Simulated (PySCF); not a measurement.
Calculation: B3LYP-D3(BJ)/def2-TZVP (PySCF 2.14.0). All species are isolated molecules in the gas phase. One relaxed conformer stands for a flexible species; it need not be the lowest. B3LYP has the VWN-RPA correlation part, as in Gaussian. 

Reference species (SMILES): `[CH2]O` (neutral, multiplicity 2).

```json
{
  "highest_occupied_spin_orbital": "-4.94 eV"
}
```

Changed species: `[C](O)(C)C` (C–C–O–H torsion 175°) (radical fragment; the reference has radical fragment).

Q: Predict the effect on the highest occupied spin orbital.

A: the highest occupied spin orbital goes up by 0.56 eV, to -4.38 eV.
